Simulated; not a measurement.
# Nudged elastic band run: CH₉NSi

Input file:

```yaml
crystal:
  periodic: [false, false, false]
  atoms:
    - { symbol: Si, position_ang: [-1.506505, -0.003959, 1.125597] }
    - { symbol: "N", position_ang: [-0.113805, -0.837985, 1.760017] }
    - { symbol: H, position_ang: [-2.519507, 0.065383, 2.215264] }
    - { symbol: H, position_ang: [-1.258613, 1.392957, 0.646967] }
    - { symbol: H, position_ang: [-2.029325, -0.786294, -0.029135] }
    - { symbol: H, position_ang: [1.696629, 0.444202, -0.884] }
    - { symbol: C, position_ang: [1.313568, 0.393232, -1.911936] }
    - { symbol: H, position_ang: [0.626571, -1.164803, 1.151791] }
    - { symbol: H, position_ang: [0.235962, -0.635004, 2.687855] }
    - { symbol: H, position_ang: [0.858996, 1.356634, -2.175879] }
    - { symbol: H, position_ang: [0.556058, -0.398377, -1.986183] }
    - { symbol: H, position_ang: [2.139971, 0.174013, -2.600158] }
basis:
  gaussian: { orbitals: def2-SVPD }
hamiltonian:
  xc: b3lyp
neb:
  order_check: false
  images: 7
  f_tol: 0.05
  max_iterations: 60
  final_atoms:
    - { symbol: Si, position_ang: [-1.30711293, 0.52795971, -0.34258766] }
    - { symbol: "N", position_ang: [1.33186294, -1.38994595, 2.13237447] }
    - { symbol: H, position_ang: [-0.94403118, 1.16747761, 0.95631449] }
    - { symbol: H, position_ang: [-2.57754099, 1.14055531, -0.82779501] }
    - { symbol: H, position_ang: [-1.55024112, -0.92295707, -0.09250746] }
    - { symbol: H, position_ang: [2.22441755, -1.35261648, 1.64520918] }
    - { symbol: C, position_ang: [0.07448599, 0.76257466, -1.60728283] }
    - { symbol: H, position_ang: [0.68740494, -1.92729381, 1.55694428] }
    - { symbol: H, position_ang: [0.9712296, -0.44062857, 2.1948726] }
    - { symbol: H, position_ang: [0.26011008, 1.83074967, -1.7956357] }
    - { symbol: H, position_ang: [-0.18475982, 0.29082414, -2.56706817] }
    - { symbol: H, position_ang: [1.01417495, 0.31329978, -1.25263819] }
  initial_path:
    images:
      - { positions_ang: [[-1.506505, -0.003959, 1.125597], [-0.113805, -0.837985, 1.760017], [-2.519507, 0.065383, 2.215264], [-1.258613, 1.392957, 0.646967], [-2.029325, -0.786294, -0.029135], [1.696629, 0.444202, -0.884], [1.313568, 0.393232, -1.911936], [0.626571, -1.164803, 1.151791], [0.235962, -0.635004, 2.687855], [0.858996, 1.356634, -2.175879], [0.556058, -0.398377, -1.986183], [2.139971, 0.174013, -2.600158]] }
      - { positions_ang: [[-1.40044705, 0.04364064, 0.90281405], [0.04355618, -0.83477953, 1.62139214], [-2.16215762, 0.31362305, 2.01228314], [-1.42856054, 1.29384255, 0.31410955], [-1.94696301, -0.87062032, 0.00028532], [1.48623673, 0.26418104, -0.6549771], [1.13279196, 0.40926974, -1.71638104], [0.60815926, -1.33197412, 1.17883126], [0.41640161, -0.58520679, 2.52242442], [0.81141253, 1.40197192, -1.90891309], [0.4312246, -0.25730537, -1.99668562], [2.00834535, 0.15335617, -2.27498305]] }
      - { positions_ang: [[-1.2943891, 0.09124029, 0.6800311], [0.20091735, -0.83157405, 1.48276728], [-1.80480825, 0.5618631, 1.80930229], [-1.59850809, 1.19472811, -0.01874789], [-1.86460103, -0.95494664, 0.02970563], [1.27584446, 0.08416008, -0.42595419], [0.95201593, 0.42530749, -1.52082608], [0.58974753, -1.49914524, 1.20587153], [0.59684123, -0.53540958, 2.35699384], [0.76382906, 1.44730984, -1.64194718], [0.30639121, -0.11623374, -2.00718823], [1.8767197, 0.13269935, -1.94980809]] }
      - { positions_ang: [[-1.18833115, 0.13883993, 0.45724815], [0.35827853, -0.82836858, 1.34414242], [-1.44745887, 0.81010316, 1.60632143], [-1.76845563, 1.09561366, -0.35160534], [-1.78223904, -1.03927295, 0.05912595], [1.06545218, -0.09586088, -0.19693129], [0.77123989, 0.44134523, -1.32527112], [0.57133579, -1.66631636, 1.23291179], [0.77728084, -0.48561237, 2.19156327], [0.71624559, 1.49264776, -1.37498128], [0.18155781, 0.02483789, -2.01769085], [1.74509405, 0.11204252, -1.62463314]] }
      - { positions_ang: [[-1.0822732, 0.18643957, 0.2344652], [0.51563971, -0.8251631, 1.20551756], [-1.09010949, 1.05834321, 1.40334057], [-1.93840317, 0.99649921, -0.68446279], [-1.69987706, -1.12359927, 0.08854627], [0.85505991, -0.27588184, 0.03209162], [0.59046386, 0.45738297, -1.12971615], [0.55292406, -1.83348749, 1.25995206], [0.95772046, -0.43581516, 2.02613269], [0.66866212, 1.53798568, -1.10801537], [0.05672441, 0.16590952, -2.02819346], [1.6134684, 0.09138569, -1.29945819]] }
      - { positions_ang: [[-1.13848313, 0.27181961, 0.09020199], [0.71969551, -0.96635881, 1.43723178], [-1.05358992, 1.08562681, 1.29158405], [-2.09818763, 1.03251324, -0.72029584], [-1.66246807, -1.07343872, 0.04328284], [1.19739932, -0.5450655, 0.43537101], [0.46146939, 0.5336809, -1.24910782], [0.58654428, -1.85693907, 1.33420011], [0.96109774, -0.43701851, 2.06831766], [0.56652411, 1.61117667, -1.27992045], [-0.00364664, 0.19713817, -2.16291214], [1.46364504, 0.14686422, -1.28775319]] }
      - { positions_ang: [[-1.19469306, 0.35719964, -0.05406123], [0.92375132, -1.10755453, 1.66894601], [-1.01707034, 1.11291041, 1.17982753], [-2.25797208, 1.06852726, -0.7561289], [-1.62505909, -1.02327817, -0.00198059], [1.53973873, -0.81424916, 0.8386504], [0.33247492, 0.60997882, -1.36849949], [0.6201645, -1.88039065, 1.40844817], [0.96447503, -0.43822186, 2.11050264], [0.4643861, 1.68436767, -1.45182554], [-0.0640177, 0.22836683, -2.29763082], [1.31382168, 0.20234274, -1.27604819]] }
      - { positions_ang: [[-1.250903, 0.44257967, -0.19832444], [1.12780713, -1.24875024, 1.90066024], [-0.98055076, 1.14019401, 1.06807101], [-2.41775654, 1.10454129, -0.79196195], [-1.5876501, -0.97311762, -0.04724403], [1.88207814, -1.08343282, 1.24192979], [0.20348046, 0.68627674, -1.48789116], [0.65378472, -1.90384223, 1.48269623], [0.96785231, -0.43942522, 2.15268762], [0.36224809, 1.75755867, -1.62373062], [-0.12438876, 0.25959548, -2.4323495], [1.16399831, 0.25782126, -1.26434319]] }
      - { positions_ang: [[-1.30711293, 0.52795971, -0.34258766], [1.33186294, -1.38994595, 2.13237447], [-0.94403118, 1.16747761, 0.95631449], [-2.57754099, 1.14055531, -0.82779501], [-1.55024112, -0.92295707, -0.09250746], [2.22441755, -1.35261648, 1.64520918], [0.07448599, 0.76257466, -1.60728283], [0.68740494, -1.92729381, 1.55694428], [0.9712296, -0.44062857, 2.1948726], [0.26011008, 1.83074967, -1.7956357], [-0.18475982, 0.29082414, -2.56706817], [1.01417495, 0.31329978, -1.25263819]] }
```

Launched with:

```bash
$ dft run input.yaml --threads 4 --pin off --max-ram 5120MiB --backend cpu --events-out ev --progress --plain --runs-dir out
```

Output, in part (warnings, iteration lines, the closing report on the highest movable image, with atoms numbered from 0):

```
NEB end point (image 0): max|allowed force component| = 9.293e-3 eV/Å (the criterion of neb.relax_end_points is 1.000e-2)
NEB end point (image 8): max|allowed force component| = 1.554e-2 eV/Å (the criterion of neb.relax_end_points is 1.000e-2)
NEB iter   1: max|band force component| = 1.502e1 eV/Å  barrier→ = 4.5126 eV  barrier← = 4.0818 eV  Δτ_max = 0.2000 Å  (238 SCF iters)
NEB iter   2: max|band force component| = 3.953e0 eV/Å  barrier→ = 3.0265 eV  barrier← = 2.5957 eV  Δτ_max = 0.2000 Å  (233 SCF iters)
NEB iter   3: max|band force component| = 1.033e0 eV/Å  barrier→ = 2.9253 eV  barrier← = 2.4945 eV  Δτ_max = 0.2000 Å  (214 SCF iters)
NEB iter   4: max|band force component| = 1.134e0 eV/Å  barrier→ = 2.6979 eV  barrier← = 2.2672 eV  Δτ_max = 0.0999 Å  (202 SCF iters)
NEB iter   5: max|band force component| = 1.306e0 eV/Å  barrier→ = 2.5950 eV  barrier← = 2.1642 eV  Δτ_max = 0.0504 Å  (200 SCF iters)
NEB iter   6: max|band force component| = 7.894e-1 eV/Å  barrier→ = 2.6192 eV  barrier← = 2.1884 eV  CI = image 4  Δτ_max = 0.1001 Å  (196 SCF iters)
NEB iter   7: max|band force component| = 5.698e-1 eV/Å  barrier→ = 2.8025 eV  barrier← = 2.3717 eV  CI = image 4  Δτ_max = 0.1974 Å  (202 SCF iters)
NEB iter   8: max|band force component| = 4.781e-1 eV/Å  barrier→ = 2.9181 eV  barrier← = 2.4873 eV  CI = image 4  Δτ_max = 0.1986 Å  (198 SCF iters)
NEB iter   9: max|band force component| = 4.545e-1 eV/Å  barrier→ = 2.8661 eV  barrier← = 2.4353 eV  CI = image 4  Δτ_max = 0.1996 Å  (199 SCF iters)
NEB iter  10: max|band force component| = 5.070e-1 eV/Å  barrier→ = 2.8312 eV  barrier← = 2.4005 eV  CI = image 4  Δτ_max = 0.1976 Å  (200 SCF iters)
NEB iter  11: max|band force component| = 3.697e-1 eV/Å  barrier→ = 2.8253 eV  barrier← = 2.3945 eV  CI = image 4  Δτ_max = 0.1511 Å  (196 SCF iters)
NEB iter  12: max|band force component| = 3.633e-1 eV/Å  barrier→ = 2.8272 eV  barrier← = 2.3964 eV  CI = image 4  Δτ_max = 0.0632 Å  (198 SCF iters)
NEB iter  13: max|band force component| = 2.202e-1 eV/Å  barrier→ = 2.8189 eV  barrier← = 2.3881 eV  CI = image 4  Δτ_max = 0.0536 Å  (201 SCF iters)
NEB iter  14: max|band force component| = 1.679e-1 eV/Å  barrier→ = 2.8138 eV  barrier← = 2.3830 eV  CI = image 4  Δτ_max = 0.1010 Å  (202 SCF iters)
NEB iter  15: max|band force component| = 1.356e-1 eV/Å  barrier→ = 2.8065 eV  barrier← = 2.3758 eV  CI = image 4  Δτ_max = 0.1564 Å  (198 SCF iters)
NEB iter  16: max|band force component| = 1.889e-1 eV/Å  barrier→ = 2.8031 eV  barrier← = 2.3724 eV  CI = image 4  Δτ_max = 0.0793 Å  (198 SCF iters)
NEB iter  17: max|band force component| = 1.951e-1 eV/Å  barrier→ = 2.8005 eV  barrier← = 2.3697 eV  CI = image 4  Δτ_max = 0.0396 Å  (200 SCF iters)
NEB iter  18: max|band force component| = 1.537e-1 eV/Å  barrier→ = 2.7993 eV  barrier← = 2.3685 eV  CI = image 4  Δτ_max = 0.0396 Å  (200 SCF iters)
NEB iter  19: max|band force component| = 1.113e-1 eV/Å  barrier→ = 2.7988 eV  barrier← = 2.3680 eV  CI = image 4  Δτ_max = 0.0395 Å  (200 SCF iters)
NEB iter  20: max|band force component| = 5.644e-2 eV/Å  barrier→ = 2.7983 eV  barrier← = 2.3675 eV  CI = image 4  Δτ_max = 0.0394 Å  (201 SCF iters)
NEB iter  21: max|band force component| = 3.365e-2 eV/Å  barrier→ = 2.7980 eV  barrier← = 2.3672 eV  CI = image 4  Δτ_max = 0.0000 Å  (393 SCF iters)
Total energy: -10545.79443066 eV, -387.5507971305 hartree
Atom 0 at    -1.076739     0.027522     0.365626 Å, force    -0.001522     0.005816     0.000842 eV/Å
Atom 1 at     0.571243    -0.411398     1.237740 Å, force     0.003337     0.004144     0.006074 eV/Å
Atom 2 at    -1.918146    -0.176312     1.617087 Å, force    -0.000658    -0.003005    -0.004158 eV/Å
Atom 3 at    -1.334175     1.463064     0.078318 Å, force     0.002496    -0.003840    -0.001393 eV/Å
Atom 4 at    -1.595702    -1.044011    -0.521721 Å, force    -0.007107    -0.001371     0.003942 eV/Å
Atom 5 at     0.926995    -0.204378     0.158350 Å, force     0.002212    -0.000586     0.007005 eV/Å
Atom 6 at     0.617544     0.291218    -1.332958 Å, force    -0.000444     0.001044     0.002258 eV/Å
Atom 7 at     0.651654    -1.358954     1.609634 Å, force     0.004636     0.000812    -0.006364 eV/Å
Atom 8 at     0.893868     0.255260     1.940031 Å, force    -0.004676    -0.003170    -0.003474 eV/Å
Atom 9 at     1.239050     1.205838    -1.327824 Å, force     0.001982    -0.000257    -0.002416 eV/Å
Atom 10 at    -0.197815     0.476047    -2.049004 Å, force    -0.000388     0.002346    -0.001940 eV/Å
Atom 11 at     1.222223    -0.523895    -1.775079 Å, force     0.000133    -0.001932    -0.000377 eV/Å
Dipole moment:     0.329958    -0.191907     0.566311 e Å
```

The forces met the threshold. Neighbouring images differ by up to 2.5 eV, so the band resolves the path poorly. A vibrational analysis at the climbing image gives one clearly imaginary mode, 1128i cm⁻¹: a first-order saddle point. The orbitals stay closed-shell, which can raise the energy where a bond breaks towards radicals; this wasn't checked here.

Final band (atoms are numbered from 1 in the order of the input):

```
image  path coordinate (Å)  energy (kcal/mol)  Si1–N2 (Å)  H6–C7 (Å)  Si1–C7 (Å)
    0                 0.00                0.0        1.74       1.10        4.16
    1                 1.26                0.1        1.74       1.10        4.20
    2                 2.52                0.0        1.75       1.10        3.90
    3                 3.77                6.0        1.75       1.10        3.20
    4                 5.03               64.5        1.92       1.60        2.41
    5                 6.46               31.6        2.53       2.30        1.95
    6                 7.88               11.6        3.29       3.03        1.89
    7                 9.30               10.0        4.19       3.75        1.89
    8                10.73                9.9        4.09       4.44        1.89
```

Time of the run: 6.6 min on 4 threads of Arm Neoverse N1 (shared host), peak memory 0.37 GiB.
